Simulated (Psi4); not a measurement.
**U-wB97X/6-311+G(d,p) run of CH4FSi (SMILES [CH2][SiH2]F)**

Aim: the vertical doublet–quartet gap of CH4FSi at U-wB97X/6-311+G**, from 2 runs. 

The calculation is run with Psi4 1.11.

3 further runs of the same task are left out: 3 set aside as unsound or not needed.

## Step 1: Starting point

The species is CH4FSi (7 atoms), meant as a doublet with charge 0. SMILES: `[CH2][SiH2]F`. The coordinates come from a PBE0-D4/def2-TZVP relaxation. This is one conformer, not always the lowest.

Bond lengths: C1–Si2 1.828 Å, Si2–F3 1.601 Å, C1–H4 1.085 Å, C1–H5 1.086 Å, Si2–H6 1.486 Å, Si2–H7 1.486 Å. Angles: C1–Si2–F3 109.0°, C1–Si2–H6 111.6°, C1–Si2–H7 111.7°, F3–Si2–H6 107.8°, F3–Si2–H7 107.6°, Si2–C1–H4 122.6°, Si2–C1–H5 122.3°, H6–Si2–H7 109.0°, H4–C1–H5 115.1°.

## Step 2: Energy and forces at U-wB97X/6-311+G(d,p)

Contents of calc.dat:

```
memory 1600 mb

molecule system {
  0 2
  C     -0.871900     0.281100    -0.615800
  Si     0.588600    -0.157300     0.392500
  F      0.652600    -1.749500     0.550500
  H     -1.536000    -0.466000    -1.038500
  H     -1.136000     1.310700    -0.837900
  H      0.509900     0.430600     1.755300
  H      1.854000     0.282500    -0.251700
  units angstrom
  symmetry c1
}

set basis 6-311+G**
set reference uks
set puream true
set e_convergence 1e-09
set d_convergence 1e-08
set scf_type pk
set dft_radial_points 99
set dft_spherical_points 590
set maxiter 200

gradient('wb97x')
print_variables()
```

The run is started by

```
$ psi4 -i calc.dat -o calc.out -n 1
```

calc.out:

```text
[...]
  Running in c1 symmetry.
[...]
  Nuclear repulsion =  107.849747886844682
[...]
  Multiplicity = 2
[...]
  Nalpha       = 17
  Nbeta        = 16
[...]
    Number of basis functions: 98
[...]
   @UKS iter   1:  -429.68882398802015   -6.42902e-01   6.16125e-03 ADIIS/DIIS
[...]
   @UKS iter  12:  -429.85224596845160   -2.82512e-11   9.95031e-09 DIIS
[...]
   @S^2 Observed:                7.540569245E-01
[...]
    Orbital Energies [Eh]
    ---------------------
    Alpha Occupied:
       1A    -66.144496     2A    -24.723209     3A    -10.278664
       4A     -5.412975     5A     -3.771967     6A     -3.767243
       7A     -3.767049     8A     -1.311002     9A     -0.837477
      10A     -0.671028    11A     -0.576533    12A     -0.561730
      13A     -0.557050    14A     -0.534920    15A     -0.460748
      16A     -0.457155    17A     -0.353427
    Alpha Virtual:
      18A      0.061124    19A      0.068757    20A      0.080164
      21A      0.090149    22A      0.114676    23A      0.121946
      24A      0.141797    25A      0.146650    26A      0.168538
[...]
  @UKS Final Energy:  -429.85224596845160
   => Energetics <=
    Nuclear Repulsion Energy =            107.8497478868446819
    One-Electron Energy =                -808.5888563291484843
    Two-Electron Energy =                 298.9322850075043334
    DFT Exchange-Correlation Energy =     -28.0454225336520793
    Empirical Dispersion Energy =           0.0000000000000000
    VV10 Nonlocal Energy =                  0.0000000000000000
    Total Energy =                       -429.8522459684515979
[...]
 Multipole Moments:
 ------------------------------------------------------------------------------------
     Multipole            Electronic (a.u.)      Nuclear  (a.u.)        Total (a.u.)
 ------------------------------------------------------------------------------------
 L = 1.  Multiply by 2.5417464519 to convert [e a0] to [Debye]
 Dipole X            :          1.4435453           -1.7037847           -0.2602394
 Dipole Y            :         -3.8934536            4.5750282            0.6815746
 Dipole Z            :          1.2494283           -1.4740759           -0.2246475
 Magnitude           :                                                    0.7633708
[...]
  -Total Gradient:
     Atom            X                  Y                   Z
    ------   -----------------  -----------------  -----------------
       1        0.000940486919     0.000375453338     0.000608726860
       2       -0.001888269364    -0.018947111076     0.000120690232
       3       -0.000586263302     0.017669724112    -0.001680995559
       4        0.000512135048     0.000409540675     0.000346903614
       5        0.000152344256    -0.000736445786     0.000113327117
       6        0.000079705811     0.000709313878     0.000693201837
       7        0.000735398279     0.000651931737    -0.000259185233
[...]
```

Wall time 33 s (1 thread of Intel Xeon 6975P-C (Granite Rapids), shared host); peak memory 0.93 GiB.

## Step 3: The quartet: a single-point energy at U-wB97X/6-311+G(d,p)

Contents of ch4fsi.py:

```python
import psi4

psi4.set_memory('1600 MB')
psi4.set_num_threads(1)
psi4.core.set_output_file('ch4fsi.out', False)

molecule = psi4.geometry("""
0 4
C
Si 1 1.828093
F 2 1.6013 1 108.95364
H 1 1.085294 2 122.58859 3 -1.70039
H 1 1.085888 4 115.10115 2 179.81486
H 2 1.486285 3 107.75494 1 121.27551
H 2 1.486491 6 108.99041 3 -116.52394
units angstrom
symmetry c1
no_reorient
no_com
""")

options = {'reference': 'uks', 'puream': True, 'e_convergence': 1e-09, 'd_convergence': 1e-08, 'scf_type': 'pk', 'dft_radial_points': 99, 'dft_spherical_points': 590, 'maxiter': 200}
psi4.set_options(options)

E, wfn = psi4.energy("wb97x/6-311+G**", return_wfn=True)
print('E =', round(E, 9))
for k, v in sorted(psi4.core.scalar_variables().items()):
    print(f'{k:45s} {v:18.10f}')
```

The run is started by

```
$ python ch4fsi.py
```

ch4fsi.out:

```text
[...]
  Running in c1 symmetry.
[...]
  Nuclear repulsion =  107.849738465754371
[...]
  Multiplicity = 4
[...]
  Nalpha       = 18
  Nbeta        = 15
[...]
    Number of basis functions: 98
[...]
   @UKS iter   1:  -429.42003343156495   -3.74111e-01   5.63403e-03 DIIS/ADIIS
[...]
   @UKS iter  23:  -429.55222513085067   -6.19593e-12   6.91926e-09 DIIS
[...]
   @S^2 Observed:                3.761045952E+00
[...]
    Orbital Energies [Eh]
    ---------------------
    Alpha Occupied:
       1A    -66.171616     2A    -24.758588     3A    -10.281432
       4A     -5.438157     5A     -3.798693     6A     -3.794318
       7A     -3.791275     8A     -1.343939     9A     -0.839010
      10A     -0.720044    11A     -0.618015    12A     -0.614568
      13A     -0.582676    14A     -0.539127    15A     -0.537014
      16A     -0.483685    17A     -0.362325    18A     -0.156018
    Alpha Virtual:
      19A      0.051225    20A      0.063556    21A      0.073832
      22A      0.089364    23A      0.110819    24A      0.128701
      25A      0.139388    26A      0.139740    27A      0.162107
[...]
  @UKS Final Energy:  -429.55222513085067
   => Energetics <=
    Nuclear Repulsion Energy =            107.8497384657543705
    One-Electron Energy =                -807.6689671695455672
    Two-Electron Energy =                 298.2314086527071026
    DFT Exchange-Correlation Energy =     -27.9644050797665962
    Empirical Dispersion Energy =           0.0000000000000000
    VV10 Nonlocal Energy =                  0.0000000000000000
    Total Energy =                       -429.5522251308506725
[...]
 Multipole Moments:
 ------------------------------------------------------------------------------------
     Multipole            Electronic (a.u.)      Nuclear  (a.u.)        Total (a.u.)
 ------------------------------------------------------------------------------------
 L = 1.  Multiply by 2.5417464519 to convert [e a0] to [Debye]
 Dipole X            :         -0.0055063            0.0031452           -0.0023611
 Dipole Y            :         -3.4524060            3.9121288            0.4597228
 Dipole Z            :          3.0761817           -3.2713769           -0.1951951
 Magnitude           :                                                    0.4994515
[...]
```

On the terminal:

```text
E = -429.552225131
CURRENT ENERGY                                   -429.5522251309
CURRENT REFERENCE ENERGY                         -429.5522251309
DD SOLVATION ENERGY                                 0.0000000000
DFT FUNCTIONAL TOTAL ENERGY                      -429.5522251309
DFT TOTAL ENERGY                                 -429.5522251309
DFT VV10 ENERGY                                     0.0000000000
DFT XC ENERGY                                     -27.9644050798
GRID ELECTRONS ALPHA                               18.0000004708
GRID ELECTRONS BETA                                14.9999999579
GRID ELECTRONS TOTAL                               33.0000004287
NUCLEAR REPULSION ENERGY                          107.8497384658
ONE-ELECTRON ENERGY                              -807.6689671695
PCM POLARIZATION ENERGY                             0.0000000000
PE ENERGY                                           0.0000000000
SCF ITERATION ENERGY                             -429.5522251309
SCF ITERATIONS                                     23.0000000000
SCF TOTAL ENERGY                                 -429.5522251309
TWO-ELECTRON ENERGY                               298.2314086527
XC GRID RADIAL POINTS                              99.0000000000
XC GRID SPHERICAL POINTS                          590.0000000000
XC GRID TOTAL POINTS                           393744.0000000000
```

Run time: 41 s. Hardware: 1 thread of Intel Xeon 6975P-C (Granite Rapids), shared host; peak memory 0.93 GiB.

## Step 4: Results

Level: U-wB97X/6-311+G**.

| quantity | value |
| --- | --- |
| doublet: total energy | -429.85225 Eh |
| doublet: dipole moment | 1.94 D |
| doublet: HOMO energy (highest over α and β) | -9.62 eV |
| doublet: LUMO energy (lowest over α and β) | -0.71 eV |
| doublet: ⟨S²⟩ | 0.754 |
| doublet: largest force on an atom | 0.979 eV/Å |
| quartet: total energy | -429.55223 Eh |
| quartet: dipole moment | 1.27 D |
| quartet: HOMO energy (highest over α and β) | -4.25 eV |
| quartet: ⟨S²⟩ | 3.761 |
| vertical energy of the quartet above the doublet | 8.164 eV |

In words: At this shape the quartet lies 8.16 eV (788 kJ/mol) above the doublet. The largest force (doublet) is 0.98 eV/Å: the shape isn't a stationary point for this species at this level.
